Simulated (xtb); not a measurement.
# [C4H2]+ (SMILES C#C[C]=[CH+]) at GFN2-xTB

Aim: the vertical electron affinity of [C4H2]+ at GFN2-xTB, from 2 runs. 

Program for the calculation: xtb 6.7.1.

3 further runs of the same task are left out: 3 set aside as unsound or not needed.

### Step 1. The system as given

The species is [C4H2]+ (6 atoms), meant as a doublet with charge +1. SMILES: `C#C[C]=[CH+]`. The coordinates come from a GFN2-xTB relaxation.

Bond lengths: C1–C2 1.231 Å, C2–C3 1.334 Å, C3–C4 1.231 Å, C1–H5 1.065 Å, C4–H6 1.065 Å. Angles: C1–C2–C3 175.2°, C2–C3–C4 174.4°, C2–C1–H5 177.4°, C3–C4–H6 178.1°.

### Step 2. Energy and gradient at GFN2-xTB

Input file .CHRG:

```
1
```

Input file .UHF:

```
1
```

Input file coord:

```
$coord angs
     1.8198100    -0.3894100    -0.3469700  C
     0.6393700    -0.0676100    -0.2123300  C
    -0.6437700     0.2122800     0.0216500  C
    -1.8211700     0.3951400     0.3303300  C
     2.8408000    -0.6827400    -0.4181800  H
    -2.8350400     0.5323400     0.6254800  H
$end
```

Command:

```sh
$ xtb --grad --gfn2 -- coord > xtb.out
```

The log of the run:

```text
* xtb version 6.7.1
[...]
          :  # basis functions                  18          :
[...]
          :  # electrons                        17          :
[...]
          :  Hamiltonian                  GFN2-xTB          :
[...]
          :  net charge                          1          :
          :  unpaired electrons                  1          :
[...]
   *** convergence criteria satisfied after 10 iterations ***
[...]
         ::                     SUMMARY                     ::
         :::::::::::::::::::::::::::::::::::::::::::::::::::::
         :: total energy              -8.881452365601 Eh    ::
         :: gradient norm              0.003559052823 Eh/a0 ::
         :: HOMO-LUMO gap              4.504579049933 eV    ::
         ::.................................................::
         :: SCC energy                -9.154235471360 Eh    ::
         :: -> isotropic ES            0.130963657330 Eh    ::
         :: -> anisotropic ES         -0.031141669372 Eh    ::
         :: -> anisotropic XC          0.024996314966 Eh    ::
         :: -> dispersion             -0.001955509298 Eh    ::
         :: repulsion energy           0.272783105759 Eh    ::
         :: add. restraining           0.000000000000 Eh    ::
         :: total charge               1.000000000000 e     ::
         :::::::::::::::::::::::::::::::::::::::::::::::::::::
[...]
         9        1.4840           -0.6951619             -18.9163 (HOMO)
        10                         -0.5296216             -14.4117 (LUMO)
[...]
     #   Z          covCN         q      C6AA      α(0)
     1   6 C        1.909     0.095    28.733     8.657
     2   6 C        1.963     0.160    27.201     8.422
     3   6 C        1.963     0.161    27.200     8.422
     4   6 C        1.909     0.095    28.733     8.657
     5   1 H        0.927     0.244     0.900     1.483
     6   1 H        0.927     0.244     0.900     1.483
[...]
     #   Z sym  total        # sym  WBO       # sym  WBO       # sym  WBO
 ---------------------------------------------------------------------------
     1   6 C    3.461 --     2 C    2.328     5 H    0.920     4 C    0.153
     2   6 C    3.811 --     1 C    2.328     3 C    1.405
     3   6 C    3.811 --     4 C    2.328     2 C    1.405
     4   6 C    3.461 --     3 C    2.328     6 H    0.920     1 C    0.153
     5   1 H    0.940 --     1 C    0.920
     6   1 H    0.940 --     4 C    0.920
 ---------------------------------------------------------------------------
[...]
molecular dipole:
                 x           y           z       tot (Debye)
 q only:        0.001      -0.024       0.035
   full:        0.001      -0.017       0.025       0.078
molecular quadrupole (traceless):
[...]
          | TOTAL ENERGY               -8.881452365601 Eh   |
          | GRADIENT NORM               0.003559052823 Eh/α |
          | HOMO-LUMO GAP               4.504579049933 eV   |
           -------------------------------------------------
[...]
```

Standard error:

```text
normal termination of xtb
```

It took 0.042 s on 1 thread of Intel Xeon Platinum 8375C at 2.90GHz (Ice Lake), shared host.

### Step 3. Singlet neutral C4H2

Input file in.coord:

```
$coord angs
     1.8198100    -0.3894100    -0.3469700  C
     0.6393700    -0.0676100    -0.2123300  C
    -0.6437700     0.2122800     0.0216500  C
    -1.8211700     0.3951400     0.3303300  C
     2.8408000    -0.6827400    -0.4181800  H
    -2.8350400     0.5323400     0.6254800  H
$end
```

Command:

```sh
$ xtb in.coord --gfn 2 --grad | tee run.log
```

The log of the run, cut to the lines that bear on the results:

```text
* xtb version 6.7.1
[...]
          :  # basis functions                  18          :
[...]
          :  # electrons                        18          :
[...]
          :  Hamiltonian                  GFN2-xTB          :
[...]
          :  net charge                          0          :
          :  unpaired electrons                  0          :
[...]
   *** convergence criteria satisfied after 10 iterations ***
[...]
         ::                     SUMMARY                     ::
         :::::::::::::::::::::::::::::::::::::::::::::::::::::
         :: total energy              -9.424281732016 Eh    ::
         :: gradient norm              0.109047380311 Eh/a0 ::
         :: HOMO-LUMO gap              4.439381061429 eV    ::
         ::.................................................::
         :: SCC energy                -9.697064837775 Eh    ::
         :: -> isotropic ES            0.001254575337 Eh    ::
         :: -> anisotropic ES         -0.001139344802 Eh    ::
         :: -> anisotropic XC          0.020251617550 Eh    ::
         :: -> dispersion             -0.002411822023 Eh    ::
         :: repulsion energy           0.272783105759 Eh    ::
         :: add. restraining           0.000000000000 Eh    ::
         :: total charge               0.000000000000 e     ::
         :::::::::::::::::::::::::::::::::::::::::::::::::::::
[...]
         9        2.0000           -0.3946057             -10.7378 (HOMO)
        10                         -0.2314615              -6.2984 (LUMO)
[...]
molecular dipole:
                 x           y           z       tot (Debye)
 q only:        0.001      -0.021       0.030
   full:        0.001      -0.032       0.047       0.145
molecular quadrupole (traceless):
[...]
          | TOTAL ENERGY               -9.424281732016 Eh   |
          | GRADIENT NORM               0.109047380311 Eh/α |
          | HOMO-LUMO GAP               4.439381061429 eV   |
           -------------------------------------------------
[...]
```

Standard error:

```text
normal termination of xtb
```

Run time: 0.039 s. Hardware: 1 thread of Intel Xeon Platinum 8375C at 2.90GHz (Ice Lake), shared host.

### Step 4. Outcome

Level: GFN2-xTB.

```
                                            quantity         value
                       doublet [C4H2]+: total energy   -8.88145 Eh
        doublet [C4H2]+: HOMO energy (partly filled)     -18.92 eV
                        doublet [C4H2]+: LUMO energy     -14.41 eV
                  doublet [C4H2]+: dispersion energy  -5.13 kJ/mol
           doublet [C4H2]+: largest force on an atom    0.099 eV/Å
     doublet [C4H2]+: mean polarisability (D4 model)    37.1 bohr³
                  singlet neutral C4H2: total energy   -9.42428 Eh
                 singlet neutral C4H2: dipole moment        0.14 D
                   singlet neutral C4H2: HOMO energy     -10.74 eV
                   singlet neutral C4H2: LUMO energy      -6.30 eV
                 singlet neutral C4H2: HOMO–LUMO gap       4.44 eV
             singlet neutral C4H2: dispersion energy  -6.33 kJ/mol
      singlet neutral C4H2: largest force on an atom    3.450 eV/Å
singlet neutral C4H2: mean polarisability (D4 model)    41.0 bohr³
 vertical electron affinity (to the singlet neutral)     14.771 eV
```

At fixed nuclei the extra electron is bound by 14.77 eV (341 kcal/mol). No empirical shift is applied, and without it xTB methods put this difference several eV too high. Mulliken charges (singlet neutral C4H2) run from -0.09 on C1 to +0.08 on H5.
